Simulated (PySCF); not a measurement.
Predicted microwave data (PBE0-D3(BJ)/def2-SVP geometry optimisation, gas phase in PySCF) for one isomer of C4H4O2:

| Quantity | Value |
| --- | --- |
| Rotational constants | A = 7887, B = 2667, C = 2019 MHz |
| Dipole components | \|μa\| = 3.44 D, \|μb\| = 1.15 D, \|μc\| = 0.05 D |
| Inertial defect | -3.28 u·Å² |
| κ | -0.78 |

Task: Which structure is it? (One computed conformer of each.)
A. `[CH3:1][O:2][c:3]1[cH:4][c:5]1=[O:6]` with C1–O2–C3–C4 -178°
B. `[CH2:1]=[CH:2][C:3](=[O:4])[CH:5]=[O:6]` with C1–C2–C3–O4 1°, C2–C3–C5–O6 0°
C. `O=C1CC=CO1` (2(3H)-furanone)

Result: A. It is COc1cc1=O, an asymmetric top. The candidates at the same level (rigid rotor, commonest isotopes):

| SMILES | A (MHz) | B (MHz) | C (MHz) | μa (D) | μb (D) | μc (D) | Δ (u·Å²) | point group | rotor |
| --- | --- | --- | --- | --- | --- | --- | --- | --- | --- |
| COc1cc1=O | 7887 | 2667 | 2019 | 3.44 | 1.15 | 0.05 | -3.28 | – | asymmetric top |
| C=CC(=O)C=O | 6814 | 2795 | 1982 | 1.25 | 0.80 | 0.00 | 0.00 | Cs | asymmetric top |
| O=C1CC=CO1 | 8373 | 3907 | 2709 | 3.44 | 1.44 | 0.00 | -3.15 | Cs | asymmetric top |

`C=CC(=O)C=O` has A 14 % too low; `O=C1CC=CO1` has B 47 % too high. No structure here is proved a minimum.

Run times: 3 timed runs behind this (PBE0-D3(BJ)/def2-SVP geometry optimisation; inputs of 10 atoms) needed 19 to 34 s of wall time each, on one thread of Arm Neoverse V1 (where recorded). Some hosts were shared with other jobs, which can slow a run.
